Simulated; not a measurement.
Input for the program: U-PBE/cc-pV(T+d)Z on ClO, 2S+1 = 2, a point of a bond scan (R = 3.159 Å). Files ending in .json are basis or fitting sets from the Basis Set Exchange.

Input:
```yaml
crystal:
  periodic: [false, false, false]
  atoms:
    - {symbol: Cl, position_ang: [-0.00000000, -0.00000000, -0.50551674]}
    - {symbol: O, position_ang: [0.00000000, 0.00000000, 2.65396290]}
basis:
  gaussian:
    orbitals: cc-pV_T+d_Z.json
hamiltonian:
  xc: {name: PBE}
magnetization: {spin_polarized: true, initial_magnetization: 1}
```

Program output:

```
Functional definition: PBE
[...]
integrals: 0.01 GiB planned
484 factors; their error is unknown
mean field: 0.13 GiB planned
mean field evaluation 1: about -14518.2973 eV, gradient 7.5e1 eV
mean field evaluation 2: about -13958.3778 eV, gradient 1.7e2 eV
mean field evaluation 4: about -14499.5507 eV, gradient 8.4e1 eV
mean field evaluation 8: about -14538.4553 eV, gradient 4.5e1 eV
mean field evaluation 16: about -14557.2522 eV, gradient 5.6e-2 eV
mean field evaluation 32: about -14557.4098 eV, gradient 2.4e-4 eV
mean field evaluation 64: about -14557.3600 eV, gradient 8.3e-4 eV
mean field evaluation 96: about -14557.3542 eV, gradient 5.1e-2 eV
mean field evaluation 128: about -14557.3600 eV, gradient 6.1e-3 eV
mean field evaluation 160: about -14557.3537 eV, gradient 5.7e-2 eV
mean field evaluation 192: about -14556.6873 eV, gradient 1.1e0 eV
mean field evaluation 224: about -14542.7327 eV, gradient 3.3e1 eV
mean field evaluation 256: about -14549.8550 eV, gradient 1.1e1 eV
mean field evaluation 288: about -14557.4059 eV, gradient 1.2e0 eV
mean field -14557.40981697 eV, -534.9749434070 hartree, gradient 7.6e-6 eV, S^2 1.746952; 21 other end points of the search recorded, 0 dependent functions left out
reference -14557.40984044 eV, -534.9749442694 hartree; 13, 12 occupied and 56, 57 virtual orbitals, 484 factors
Total energy: -14557.40984044 eV, -534.9749442694 hartree
```

The calculation finished and met its thresholds. Its determinant has ⟨S²⟩ = 1.75, a mixture of spin states.

Cost: about 23 core-seconds (a rough figure).
